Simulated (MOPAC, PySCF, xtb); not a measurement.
Pair of molecules: C2H4 (SMILES C=C) (first 6 atoms) with C2H2 (SMILES C#C); geometry from B3LYP-D3(BJ)/def2-TZVP, rigid monomers moved along the line of their centres of mass till C2···H9 is 2.51 Å.
(charge 0, multiplicity 1):
```xyz
10

C     -0.388    -0.564    -0.419
C      0.343     0.541    -0.433
H      0.066    -1.548    -0.423
H     -1.471    -0.531    -0.406
H     -0.111     1.525    -0.432
H      1.426     0.508    -0.449
C      0.022     0.011     3.064
C      0.037     0.019     4.261
H      0.010     0.002     1.999
H      0.050     0.028     5.324
```

Monomers are frozen at their geometry in the pair; levels with a basis set take the counterpoise correction. Rows marked so take none.

Rows in 6-311+G**, 6-31G* carry no dispersion term and start afresh at each structure (6-31G* with six Cartesian d functions). MP2/6-31G* freezes PySCF's default core. The state that PM6 reach isn't checked.

Programs: MOPAC for PM6 (differences of heats of formation); PySCF for 6-311+G** rows, 6-31G* rows; xtb for the GFN methods. 

**Question.** One of these levels gives -1.64 kcal/mol for the interaction energy. Which one is it?
(A) MP2/6-31G* (no counterpoise)
(B) GFN1-xTB
(C) B3LYP/6-311+G** (no counterpoise)
(D) PM6

**Answer.** A, MP2/6-31G* (no counterpoise). The others give -0.41 (PM6), -0.73 (GFN1-xTB), 0.08 (B3LYP/6-311+G** (no counterpoise))
